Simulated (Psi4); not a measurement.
**MgNH2Cl (SMILES [NH2][Mg][Cl]) at 4 levels**

Wanted: a comparison of 4 runs (HF/STO-3G, MP2/def2-SVPD, MP2/pcseg-2, MP2/cc-pVTZ) of MgNH2Cl. 

The results are computed with Psi4 1.11.

2 further runs of the same task are left out: 2 set aside as unsound or not needed.

**1. The structure to begin with**

MgNH2Cl has 5 atoms, charge 0, and is taken as a singlet. As SMILES, `[NH2][Mg][Cl]`. Geometry: relaxed at PBE0-D4/def2-TZVP.

Bond lengths: N1–Mg2 1.874 Å, Mg2–Cl3 2.184 Å, N1–H4 1.009 Å, N1–H5 1.009 Å. Angles: N1–Mg2–Cl3 180.0°, Mg2–N1–H4 126.3°, Mg2–N1–H5 126.3°, H4–N1–H5 107.3°.

**2. Energy and forces at HF/STO-3G (run 1)**

Contents of job.in:

```
memory 1600 mb

molecule {
  0 1
  N     -0.617700     0.544600    -0.444600
  Mg     0.624500    -0.561800     0.418000
  Cl     2.072300    -1.850800     1.423300
  H     -0.787700     1.519100    -0.248100
  H     -1.241500     0.275300    -1.190000
  units angstrom
  symmetry c1
}

set basis STO-3G
set puream true
set e_convergence 1e-09
set d_convergence 1e-08
set scf_type pk

energy_value, wavefunction = gradient('hf', return_wfn=True)
oeprop(wavefunction, 'DIPOLE', 'LOWDIN_CHARGES', 'MULLIKEN_CHARGES', title='HF')
```

Started as:

```
psi4 -n 1 job.in job.out
```

job.out:

```text
[...]
  Running in c1 symmetry.
[...]
  Nuclear repulsion =  105.039113346600317
[...]
  Multiplicity = 1
[...]
  Nalpha       = 19
  Nbeta        = 19
[...]
    Number of basis functions: 25
[...]
   @RHF iter   1:  -706.63467856212867   -2.01712e+00   1.33251e-02 ADIIS/DIIS
[...]
   @RHF iter   9:  -706.72368886168624   -3.63798e-12   6.97741e-09 DIIS
[...]
  @RHF Final Energy:  -706.72368886168624
   => Energetics <=
    Nuclear Repulsion Energy =            105.0391133466003168
    One-Electron Energy =               -1194.1740722504391670
    Two-Electron Energy =                 382.4112700421525801
    Total Energy =                       -706.7236888616862416
[...]
  -Total Gradient:
     Atom            X                  Y                   Z
    ------   -----------------  -----------------  -----------------
       1       -0.038143622196     0.033985079067    -0.026410718645
       2        0.011198484326    -0.009978503046     0.007767439939
       3        0.019365665079    -0.017240054919     0.013447603414
       4        0.001073134677    -0.010874430598    -0.003057997111
       5        0.006506338102     0.004107909488     0.008253672401
[...]
  Mulliken Charges: (a.u.)
   Center  Symbol    Alpha    Beta     Spin     Total
       1     N     3.84255  3.84255  0.00000 -0.68510
       2    MG     5.44042  5.44042  0.00000  1.11917
       3    CL     8.81057  8.81057  0.00000 -0.62114
       4     H     0.45323  0.45323  0.00000  0.09355
       5     H     0.45324  0.45324  0.00000  0.09353
   Total alpha = 19.00000, Total beta = 19.00000, Total charge =  0.00000
  Lowdin Charges: (a.u.)
   Center  Symbol    Alpha    Beta     Spin     Total
       1     N     3.76425  3.76425  0.00000 -0.52850
[...]
```

It took 1.4 s on 1 thread of Intel Xeon 6975P-C (Granite Rapids), shared host; peak memory 0.18 GiB.

**3. The energy at MP2/def2-SVPD (run 2)**

Contents of job.inp:

```
memory 1600 mb

molecule molecule1 {
  N     -0.617700     0.544600    -0.444600
  Mg     0.624500    -0.561800     0.418000
  Cl     2.072300    -1.850800     1.423300
  H     -0.787700     1.519100    -0.248100
  H     -1.241500     0.275300    -1.190000
  symmetry c1
}

set {
  puream          true
  e_convergence   1e-09
  d_convergence   1e-08
  scf_type        pk
  num_frozen_docc 7
  mp2_type        conv
}

energy("mp2/def2-SVPD")
```

Started as:

```
psi4 -n 1 job.inp job.out
```

job.out:

```text
[...]
  Running in c1 symmetry.
[...]
  Nuclear repulsion =  105.039113346600317
[...]
  Multiplicity = 1
[...]
  Nalpha       = 19
  Nbeta        = 19
[...]
    Number of basis functions: 84
[...]
   @RHF iter   1:  -714.40930858285344   -8.48714e-01   6.98884e-03 DIIS/ADIIS
[...]
   @RHF iter  11:  -714.57945803548364   -5.68434e-12   4.30093e-09 DIIS
[...]
  @RHF Final Energy:  -714.57945803548364
   => Energetics <=
    Nuclear Repulsion Energy =            105.0391133466003168
    One-Electron Energy =               -1200.1224898954324090
    Two-Electron Energy =                 380.5039185133484239
    Total Energy =                       -714.5794580354836398
[...]
 Multipole Moments:
 ------------------------------------------------------------------------------------
     Multipole            Electronic (a.u.)      Nuclear  (a.u.)        Total (a.u.)
 ------------------------------------------------------------------------------------
 L = 1.  Multiply by 2.5417464519 to convert [e a0] to [Debye]
 Dipole X            :          4.1701025           -4.7824906           -0.6123881
 Dipole Y            :         -3.7131305            4.2572598            0.5441293
 Dipole Z            :          2.8945466           -3.3187773           -0.4242307
 Magnitude           :                                                    0.9225332
[...]
	SCS-MP2 Total Energy (a.u.)        :  -714.94340994590596
	SOS-MP2 Total Energy (a.u.)        :  -714.91134523026369
	SCSN-MP2 Total Energy (a.u.)       :  -714.74875973407507
[...]
	SOS-PI-MP2 Total Energy (a.u.)     :  -714.96665976272709
[...]
	MP2 Total Energy (a.u.)            :  -714.95222484472731
[...]
```

Run time: 3.3 s. Hardware: 1 thread of Intel Xeon 6975P-C (Granite Rapids), shared host; peak memory 0.39 GiB.

Run 3 isn't shown in full; the table further down has it.

**4. A single-point energy at MP2/cc-pVTZ (run 4)**

Contents of clh2mgn.json:

```json
{
  "schema_name": "qcschema_input",
  "schema_version": 1,
  "molecule": {
    "schema_name": "qcschema_molecule",
    "schema_version": 2,
    "symbols": ["N", "Mg", "Cl", "H", "H"],
    "geometry": [-1.16728383, 1.02914485, -0.84017224, 1.18013396, -1.06164814, 0.78990552, 3.91607945, -3.49750511, 2.68964719, -1.48853727, 2.87068296, -0.46884105, -2.34609498, 0.5202416, -2.24877409],
    "molecular_charge": 0,
    "molecular_multiplicity": 1,
    "fix_symmetry": "c1"
  },
  "driver": "energy",
  "model": {
    "method": "mp2",
    "basis": "cc-pVTZ"
  },
  "keywords": {
    "puream": true,
    "e_convergence": 1e-09,
    "d_convergence": 1e-08,
    "scf_type": "pk",
    "num_frozen_docc": 7,
    "mp2_type": "conv"
  }
}
```

Started as:

```
psi4 --qcschema clh2mgn.json -n 1 --memory 1600MB
```

stdout:

```text
[...]
  Running in c1 symmetry.
[...]
  Nuclear repulsion =  105.039113356277397
[...]
  Multiplicity = 1
[...]
  Nalpha       = 19
  Nbeta        = 19
[...]
    Number of basis functions: 126
[...]
   @RHF iter   1:  -714.69397985204500   -8.69358e-01   5.01152e-03 DIIS/ADIIS
[...]
   @RHF iter  11:  -714.87363574587243   -9.32232e-12   3.51500e-09 DIIS
[...]
  @RHF Final Energy:  -714.87363574587243
   => Energetics <=
    Nuclear Repulsion Energy =            105.0391133562773973
    One-Electron Energy =               -1201.0944533372423848
    Two-Electron Energy =                 381.1817042350926954
    Total Energy =                       -714.8736357458724342
[...]
 Multipole Moments:
 ------------------------------------------------------------------------------------
     Multipole            Electronic (a.u.)      Nuclear  (a.u.)        Total (a.u.)
 ------------------------------------------------------------------------------------
 L = 1.  Multiply by 2.5417464519 to convert [e a0] to [Debye]
 Dipole X            :          4.1617497           -4.7824906           -0.6207409
 Dipole Y            :         -3.7057030            4.2572598            0.5515568
 Dipole Z            :          2.8887713           -3.3187773           -0.4300060
 Magnitude           :                                                    0.9351146
[...]
	SCS-MP2 Total Energy (a.u.)        :  -715.33596881233086
	SOS-MP2 Total Energy (a.u.)        :  -715.29783514294616
	SCSN-MP2 Total Energy (a.u.)       :  -715.07498152022367
[...]
	SOS-PI-MP2 Total Energy (a.u.)     :  -715.36853504245846
[...]
	MP2 Total Energy (a.u.)            :  -715.34153625158797
[...]
```

The result, in JSON:

```text
{
 "driver": "energy",
 "model": {
  "method": "mp2",
  "basis": "cc-pVTZ"
 },
 "success": true,
 "return_result": -715.341536251588,
 "properties": {
  "calcinfo_nbasis": 126,
  "calcinfo_nmo": 126,
  "calcinfo_nalpha": 19,
  "calcinfo_nbeta": 19,
  "calcinfo_natom": 5,
  "nuclear_repulsion_energy": 105.0391133562774,
  "return_energy": -715.341536251588,
  "scf_one_electron_energy": -1201.0944533372424,
  "scf_two_electron_energy": 381.1817042350927,
  "scf_dipole_moment": [-0.6207408917056032, 0.5515568255024639, -0.43000596229149846],
  "scf_total_energy": -714.8736357458724,
  "scf_iterations": 11,
  "mp2_same_spin_correlation_energy": -0.11440100815409676,
  "mp2_opposite_spin_correlation_energy": -0.3534994975614603,
  "mp2_singles_energy": 0.0,
  "mp2_doubles_energy": -0.4679005057155571,
  "mp2_correlation_energy": -0.46790050571553365,
  "mp2_total_energy": -715.341536251588
 }
}
```

It took 25 s on 1 thread of Intel Xeon 6975P-C (Granite Rapids), shared host; peak memory 1 GiB.

**5. The series**

| run | level | task | frozen core orbitals | energy (Eh) | HOMO energy (eV) | LUMO energy (eV) | HOMO–LUMO gap (eV) | wall time |
| --- | --- | --- | --- | --- | --- | --- | --- | --- |
| 1 | HF/STO-3G | gradient | 0 | -706.723689 | -6.74 | 9.06 | 15.80 | 1.4 s |
| 2 | MP2/def2-SVPD | energy | 7 | -714.952225 | -10.07 | 0.69 | 10.76 | 3.3 s |
| 3 | MP2/pcseg-2 | energy | 7 | -715.301150 | -10.03 | 0.96 | 10.99 | 6.9 s |
| 4 | MP2/cc-pVTZ | energy | 7 | -715.341536 | -9.96 | 0.90 | 10.86 | 25 s |

**6. What came out**

| quantity | value |
| --- | --- |
| run 4: total energy | -715.34154 Eh |
| run 4: HOMO energy (Hartree–Fock orbitals) | -9.96 eV |
| run 4: LUMO energy (Hartree–Fock orbitals) | 0.90 eV |
| run 4: HOMO–LUMO gap (Hartree–Fock orbitals) | 10.86 eV |
| run 4: correlation energy (7 core orbitals frozen) | -467.9 mEh |

In run 1 the basis is minimal, so the values are rough. All runs together took 36 s, the longest 25 s.
